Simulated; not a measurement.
Born–Oppenheimer molecular dynamics of CH2O2 + HCN (or HNC) (8 atoms, charge 0, multiplicity 1). It starts from a relaxed structure.

Computed with an electronic-structure code, RKS PBE0/STO-3G.

* ensemble: NVE (velocity Verlet)
* time step: 1 fs
* steps asked: 500
* starting velocities drawn for: 300 K
* seed: 388424

First frame:

```xyz
8
Properties=species:S:1:pos:R:3
C -0.040 0.069 -2.340
N 0.071 -0.238 -3.482
H -0.144 0.354 -1.253
O 0.080 -0.165 2.426
C 0.098 -0.246 1.040
O -0.264 0.694 0.293
H -0.274 0.780 2.595
H 0.473 -1.249 0.722
```

(1) What does the run give?

(2) What happens to the structure?

(3) How do temperature and energy run in time?

Answers

(1) All steps were run.

```yaml
steps_done: 500
time_covered: 500 fs
mean_temperature_over_the_second_half: 145 K
spread_of_the_potential_energy_over_the_second_half: 3.6 meV per atom
mean_potential_energy_of_the_second_half_above_the_start: 15.2 meV per atom
```

The conserved energy stayed within 0.41 meV per atom of its start (net change 0.26 meV per atom), so the integration is sound. The temperature averaged 0.48 of the 300 K drawn at the start: a run that starts near a minimum puts about half its kinetic energy into the potential. A run of 0.5 ps of so small a system gives no equilibrium averages. Limits of this set-up: minimal basis.

(2) The same pairs are bonded in the first frame and the last. Pairs count as bonded within 1.25 times the sum of covalent radii (0.12 Å more for H–H). This is one draw of velocities; another would differ in detail.

(3) 
| time (fs) | T (K) | potential energy less start (eV) | conserved less start (meV/atom) |
| --- | --- | --- | --- |
| 0.0 | 300 | 0.000 | 0.00 |
| 41.0 | 110 | 0.149 | 0.25 |
| 82.0 | 154 | 0.114 | 0.17 |
| 123.0 | 122 | 0.140 | 0.19 |
| 164.0 | 169 | 0.103 | 0.20 |
| 205.0 | 155 | 0.114 | 0.15 |
| 246.0 | 202 | 0.077 | 0.19 |
| 287.0 | 149 | 0.119 | 0.28 |
| 328.0 | 184 | 0.092 | 0.20 |
| 369.0 | 125 | 0.138 | 0.30 |
| 410.0 | 131 | 0.134 | 0.30 |
| 451.0 | 100 | 0.158 | 0.31 |
| 492.0 | 160 | 0.110 | 0.28 |

Run time: 4.6 min on 1 CPU thread of a shared host.
